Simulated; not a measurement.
The input, for the program:

```yaml
crystal:
  periodic: [false, false, false]
  atoms:
    - {symbol: W, position_ang: [0.000000, 0.000000, 0.000000]}
    - {symbol: Si, position_ang: [0.000000, 0.000000, 2.328000]}
basis:
  gaussian: {orbitals: def2-SVP}
magnetization: {spin_polarized: true, initial_magnetization: 6}
correlation: {method: bccd, electrons: valence}
accuracy: high
scf: {lower_state_search: full}
output: {forces: true}
```

```sh
$ dft run in.yaml --threads 1 --pin off --events-out ev --progress --plain --max-ram 2393MiB
```

Log:

```
919 factors; integrals over basis functions are off by at most 3.5e-9 eV
mean field evaluation 1: about -9661.2200 eV, gradient 6.9e0 eV
mean field evaluation 2: about -9661.3511 eV, gradient 6.9e0 eV
mean field evaluation 4: about -9662.2205 eV, gradient 1.9e0 eV
mean field evaluation 8: about -9662.5929 eV, gradient 8.0e-1 eV
mean field evaluation 16: about -9662.7155 eV, gradient 4.5e-3 eV
mean field evaluation 32: about -9662.7155 eV, gradient 4.3e-4 eV
mean field evaluation 64: about -9640.2147 eV, gradient 4.5e2 eV
mean field evaluation 96: about -9662.7155 eV, gradient 9.2e-4 eV
mean field evaluation 128: about -9658.8804 eV, gradient 1.8e0 eV
mean field evaluation 160: about -9662.7690 eV, gradient 6.1e-1 eV
...
cycle  21  -7.82476165 eV  change    3.2e-8 eV  update   1.1e-7
cycle  22  -7.82476162 eV  change    3.0e-8 eV  update   6.9e-8
cycle  23  -7.82476162 eV  change   5.9e-10 eV  update   4.4e-8
cycle  24  -7.82476160 eV  change    2.0e-8 eV  update   1.0e-7
cycle  25  -7.82476158 eV  change    1.6e-8 eV  update   4.4e-8
cycle  26  -7.82476157 eV  change    1.1e-8 eV  update   2.1e-8
cycle  27  -7.82476157 eV  change    2.2e-9 eV  update   1.2e-8
cycle  28  -7.82476156 eV  change    3.6e-9 eV  update   6.7e-9
cycle  29  -7.82476156 eV  change   3.1e-10 eV  update   3.5e-9
cycle  30  -7.82476156 eV  change   7.1e-10 eV  update   1.8e-9
the calculation of the forces begins
Total energy: -9670.54023378 eV, -355.3857986638 hartree
Atom 0 at     0.000000     0.000000     0.000000 Å, force     0.000000    -0.000000    -2.605384 eV/Å
Atom 1 at     0.000000     0.000000     2.328000 Å, force    -0.000000     0.000000     2.605384 eV/Å
Dipole moment:     0.000000    -0.000000    -0.411034 e Å
```

Forces (eV/Å):
```
W    0.000  0.000 -2.605
Si   0.000  0.000  2.605
```

Ran on 1 thread of Intel Xeon, shared host: 4.9 min wall, 0.41 GiB peak host memory.
